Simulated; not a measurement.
System: sum formula H3SiO2, net charge 0, doublet state. It need not be the lowest isomer of its formula. 
Geometry from a B3LYP-D3(BJ)/def2-TZVP optimisation:
SMILES: [O][SiH2]O
```xyz
6

Si    -0.2926    -0.2554     0.1381
O     -0.7735     1.2989    -0.1230
O      1.2473    -0.6458    -0.2557
H     -1.1301    -1.1922    -0.6337
H     -0.5398    -0.3101     1.6081
H      1.9765    -0.1475     0.1229
```
Charge 0, spin multiplicity 2.


Property: enthalpy of formation at 298 K (from the atomisation energy, B3LYP-D3(BJ)/def2-TZVP harmonic zero-point and thermal terms from the program, and the atoms' enthalpies of formation in the G2/97 table, which holds older values for B and Si; no spin-orbit terms, and no core term in the frozen-core levels), in eV. Correlated levels leave the core frozen unless marked. Open shells are spin-unrestricted. Spin-orbit coupling is left out. No relativistic terms. The coupled-cluster limit lacks core correlation, which all-electron functionals hold. CBS marks a two-point X^-3 extrapolation of the correlation energy; Hartree-Fock from the larger set. [CCSD(T)-MP2]/basis is that difference in the basis named.

```
level               program  enthalpy of formation at 298 K (eV)
------------------  -------  -----------------------------------
HF/6-31G            unnamed                                 6.35
HF/aug-cc-pV(T+d)Z  unnamed                                 2.36
```

Question: What does RI-MP2/CBS(aug-cc-pV(T+d)Z,aug-cc-pV(Q+d)Z)+[CCSD(T)-MP2]/aug-cc-pV(T+d)Z give?

Answer: -3.73 eV, so HF/aug-cc-pV(T+d)Z differs from it by 6.09 eV.
